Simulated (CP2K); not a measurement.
# [BCl2]+ (SMILES Cl[B+]Cl) at PBE0/TZV2P-MOLOPT-PBE0-GTH (core potential)

What is the vertical singlet–triplet gap of [BCl2]+ at PBE0/TZV2P-MOLOPT-PBE0-GTH (core potential)? 

The calculation is run with CP2K 2026.2.

2 further runs of the same task are left out: 2 set aside as unsound or not needed.

## (1) Starting point

The species is [BCl2]+ (3 atoms), meant as a singlet with charge +1. SMILES: `Cl[B+]Cl`. Geometry: relaxed at PBE0-D4/def2-TZVP.

Bond lengths: Cl1–B2 1.610 Å, B2–Cl3 1.610 Å. Angles: Cl1–B2–Cl3 180.0°.

## (2) A single-point energy at PBE0/TZV2P-MOLOPT-PBE0-GTH (core potential)

qs.inp

```
&GLOBAL
  PROJECT qs
  RUN_TYPE ENERGY
  PRINT_LEVEL MEDIUM
&END GLOBAL

&FORCE_EVAL
  METHOD QS
  &DFT
    BASIS_SET_FILE_NAME BASIS_MOLOPT_UZH
    BASIS_SET_FILE_NAME BASIS_ADMM_UZH
    POTENTIAL_FILE_NAME POTENTIAL_UZH
    CHARGE 1
    &QS
      METHOD GPW
      EPS_DEFAULT 1.0E-10
    &END QS
    &MGRID
      CUTOFF 400
      REL_CUTOFF 50
      NGRIDS 4
    &END MGRID
    &POISSON
      PERIODIC NONE
      POISSON_SOLVER MULTIPOLE
    &END POISSON
    &SCF
      SCF_GUESS ATOMIC
      EPS_SCF 1.0E-06
      MAX_SCF 150
      ADDED_MOS 5
      &DIAGONALIZATION
        ALGORITHM STANDARD
      &END DIAGONALIZATION
      &MIXING
        METHOD DIRECT_P_MIXING
        ALPHA 0.4
      &END MIXING
    &END SCF
    &XC
      &XC_FUNCTIONAL
        &PBE
          SCALE_X 0.75
          SCALE_C 1.0
        &END PBE
      &END XC_FUNCTIONAL
      &HF
        FRACTION 0.25
        &SCREENING
          EPS_SCHWARZ 1.0E-09
        &END SCREENING
        &MEMORY
          MAX_MEMORY 1050
        &END MEMORY
      &END HF
    &END XC
    &AUXILIARY_DENSITY_MATRIX_METHOD
      ADMM_TYPE ADMMS
      EXCH_CORRECTION_FUNC PBEX
    &END AUXILIARY_DENSITY_MATRIX_METHOD
    &PRINT
      &MOMENTS
        PERIODIC F
        REFERENCE COM
        MAX_MOMENT 1
      &END MOMENTS
      &MO ON
        ENERGIES T
        OCCUPATION_NUMBERS T
        NDIGITS 6
        &EACH
          QS_SCF 0
        &END EACH
        ADD_LAST NUMERIC
      &END MO
      &HIRSHFELD OFF
      &END HIRSHFELD
    &END PRINT
  &END DFT
  &SUBSYS
    &CELL
      ABC 9.5 8.6 8.2
      PERIODIC NONE
    &END CELL
    &COORD
      Cl    -1.267920     0.785680    -0.605300
      B      0.000010     0.000020     0.000000
      Cl     1.267910    -0.785700     0.605290
    &END COORD
    &TOPOLOGY
      &CENTER_COORDINATES
      &END CENTER_COORDINATES
    &END TOPOLOGY
    &KIND Cl
      BASIS_SET ORB TZV2P-MOLOPT-PBE0-GTH-q7
      BASIS_SET AUX_FIT admm-tzp-q7
      POTENTIAL GTH-PBE0-q7
    &END KIND
    &KIND B
      BASIS_SET ORB TZV2P-MOLOPT-PBE0-GTH-q3
      BASIS_SET AUX_FIT admm-tzp-q3
      POTENTIAL GTH-PBE0-q3
    &END KIND
  &END SUBSYS
&END FORCE_EVAL
```

Command:

```
$ OMP_NUM_THREADS=1 cp2k.psmp -i qs.inp -o qs.out
```

The log of the run (excerpt; [...] marks lines left out):

```text
CP2K| version string:                                       CP2K version 2026.2
[...]
 GLOBAL| Method name                                                        CP2K
[...]
 GLOBAL| Run type                                                         ENERGY
[...]
 DFT| Spin restricted Kohn-Sham (RKS) calculation                            RKS
 DFT| Multiplicity                                                             1
[...]
 DFT| Charge                                                                   1
[...]
 FUNCTIONAL| PBE:
 QS| Method:                                                                 GPW
[...]
 QS| Density cutoff [a.u.]:                                                200.0
[...]
 QS| Relative density cutoff [a.u.]:                                        25.0
[...]
                             - Atoms:                                          3
[...]
                             - Spherical basis functions:                     87
[...]
 Number of electrons:                                                         16
[...]
     1 P_Mix/Diag. 0.40E+00    5.9     2.96779146       -30.8932566167 -3.09E+01
[...]
    16 DIIS/Diag.  0.30E-06    6.4     0.00000030       -32.5340844599 -2.49E-12
  *** SCF run converged in    16 steps ***
[...]
  Overlap energy of the core charge distribution:               0.00000174502322
  Self energy of the core charge distribution:                -73.26966041081387
  Core Hamiltonian energy:                                     17.05600171167359
  Hartree energy:                                              30.24757879221123
  Exchange-correlation energy:                                 -5.06904955401352
  Hartree-Fock Exchange energy:                                -1.49895674398943
  Total energy:                                               -32.53408445990879
[...]
                     Mulliken Population Analysis
 #  Atom  Element  Kind  Atomic population                           Net charge
       1     Cl       1          6.813827                              0.186173
       2     B        2          2.372346                              0.627654
       3     Cl       1          6.813828                              0.186172
 # Total charge                             16.000000                  1.000000
[...]
  Dipole moment [Debye]
    X=  0.1434202E-04 Y=  0.4897539E-04 Z=  0.4304400E-05  Total=      0.0000512
 ENERGY| Total FORCE_EVAL ( QS ) energy [hartree]            -32.534084459908790
[...]
```

It took 93 s on 1 thread of AMD EPYC (Zen 3), shared host; peak memory 0.72 GiB.

## (3) The triplet

mol.inp

```
&GLOBAL
 PROJECT mol
 RUN_TYPE ENERGY
 PRINT_LEVEL MEDIUM
&END GLOBAL

&FORCE_EVAL
 METHOD QUICKSTEP
 &DFT
  BASIS_SET_FILE_NAME BASIS_MOLOPT_UZH
  BASIS_SET_FILE_NAME BASIS_ADMM_UZH
  POTENTIAL_FILE_NAME POTENTIAL_UZH
  CHARGE 1
  MULTIPLICITY 3
  LSD T
  &QS
   METHOD GPW
   EPS_DEFAULT 1.0E-10
  &END QS
  # plane-wave cutoff in Ry
  &MGRID
   CUTOFF 400
   REL_CUTOFF 50
   NGRIDS 4
  &END MGRID
  # no periodic images
  &POISSON
   PERIODIC NONE
   POISSON_SOLVER MULTIPOLE
  &END POISSON
  # SCF settings
  &SCF
   SCF_GUESS ATOMIC
   EPS_SCF 1.0E-06
   MAX_SCF 60
   ADDED_MOS 3
   &DIAGONALIZATION
    ALGORITHM STANDARD
   &END DIAGONALIZATION
   &MIXING
    METHOD DIRECT_P_MIXING
    ALPHA 0.4
   &END MIXING
  &END SCF
  &XC
   &XC_FUNCTIONAL
    &PBE
     SCALE_X 0.75
     SCALE_C 1.0
    &END PBE
   &END XC_FUNCTIONAL
   # exact exchange
   &HF
    FRACTION 0.25
    &SCREENING
     EPS_SCHWARZ 1.0E-09
     SCREEN_ON_INITIAL_P F
    &END SCREENING
    &INTERACTION_POTENTIAL
     POTENTIAL_TYPE COULOMB
    &END INTERACTION_POTENTIAL
    &MEMORY
     MAX_MEMORY 1050
    &END MEMORY
   &END HF
  &END XC
  &AUXILIARY_DENSITY_MATRIX_METHOD
   ADMM_TYPE ADMMS
   EXCH_CORRECTION_FUNC PBEX
  &END AUXILIARY_DENSITY_MATRIX_METHOD
  &PRINT
   &MOMENTS
    PERIODIC F
    REFERENCE COM
    MAX_MOMENT 1
   &END MOMENTS
   &MO ON
    ENERGIES T
    OCCUPATION_NUMBERS T
    NDIGITS 6
    &EACH
     QS_SCF 0
    &END EACH
    ADD_LAST NUMERIC
   &END MO
   &HIRSHFELD OFF
   &END HIRSHFELD
  &END PRINT
 &END DFT
 &SUBSYS
  &CELL
   ABC [angstrom] 9.5 8.6 8.2
   PERIODIC NONE
  &END CELL
  &COORD
   Cl    -1.267920     0.785680    -0.605300
   B      0.000010     0.000020     0.000000
   Cl     1.267910    -0.785700     0.605290
  &END COORD
  &TOPOLOGY
   &CENTER_COORDINATES
   &END CENTER_COORDINATES
  &END TOPOLOGY
  &KIND Cl
   BASIS_SET ORB TZV2P-MOLOPT-PBE0-GTH-q7
   BASIS_SET AUX_FIT admm-tzp-q7
   POTENTIAL GTH-PBE0-q7
  &END KIND
  &KIND B
   BASIS_SET ORB TZV2P-MOLOPT-PBE0-GTH-q3
   BASIS_SET AUX_FIT admm-tzp-q3
   POTENTIAL GTH-PBE0-q3
  &END KIND
 &END SUBSYS
&END FORCE_EVAL
```

Command:

```
$ OMP_NUM_THREADS=1 cp2k.psmp mol.inp > mol.out
```

The log of the run (excerpt; [...] marks lines left out):

```text
CP2K| version string:                                       CP2K version 2026.2
[...]
 GLOBAL| Method name                                                        CP2K
[...]
 GLOBAL| Run type                                                         ENERGY
[...]
 DFT| Spin unrestricted (spin-polarized) Kohn-Sham calculation               UKS
 DFT| Multiplicity                                                             3
[...]
 DFT| Charge                                                                   1
[...]
 FUNCTIONAL| PBE:
 QS| Method:                                                                 GPW
[...]
 QS| Density cutoff [a.u.]:                                                200.0
[...]
 QS| Relative density cutoff [a.u.]:                                        25.0
[...]
                             - Atoms:                                          3
[...]
                             - Spherical basis functions:                     87
[...]
 Number of electrons:                                                          9
[...]
     1 P_Mix/Diag. 0.40E+00   13.6     1.25021455       -31.4177679846 -3.14E+01
[...]
    55 DIIS/Diag.  0.10E-04   12.1     0.00000086       -32.3079982394  7.91E-11
  *** SCF run converged in    55 steps ***
[...]
  Overlap energy of the core charge distribution:               0.00000174502322
  Self energy of the core charge distribution:                -73.26966041081387
  Core Hamiltonian energy:                                     17.32573443047894
  Hartree energy:                                              30.20743318941867
  Exchange-correlation energy:                                 -5.07627246419962
  Hartree-Fock Exchange energy:                                -1.49523472929311
  Total energy:                                               -32.30799823938577
[...]
  Ideal and single determinant S**2 :                    2.000000       2.009460
[...]
                     Mulliken Population Analysis
 #  Atom  Element  Kind  Atomic population (alpha,beta) Net charge  Spin moment
       1     Cl       1         3.650033     3.046327     0.303640     0.603706
       2     B        2         1.699934     0.907352     0.392714     0.792582
       3     Cl       1         3.650033     3.046322     0.303645     0.603712
 # Total charge and spin        9.000000     7.000000     1.000000     2.000000
[...]
 ENERGY| Total FORCE_EVAL ( QS ) energy [hartree]            -32.307998239385775
[...]
```

It took 11 min on 1 thread of AMD EPYC (Zen 3), shared host; peak memory 0.94 GiB.

## (4) What came out

Level: PBE0/TZV2P-MOLOPT-PBE0-GTH (core potential).

| quantity | value |
| --- | --- |
| singlet: total energy | -32.53408 Eh |
| singlet: HOMO energy | -17.01 eV |
| singlet: LUMO energy | -8.26 eV |
| singlet: HOMO–LUMO gap | 8.74 eV |
| triplet: total energy | -32.30800 Eh |
| triplet: HOMO energy (highest over α and β) | -10.91 eV |
| triplet: ⟨S²⟩ | 2.009 |
| vertical energy of the triplet above the singlet | 6.152 eV |

**Reading.** At this shape the triplet lies 6.15 eV (142 kcal/mol) above the singlet.
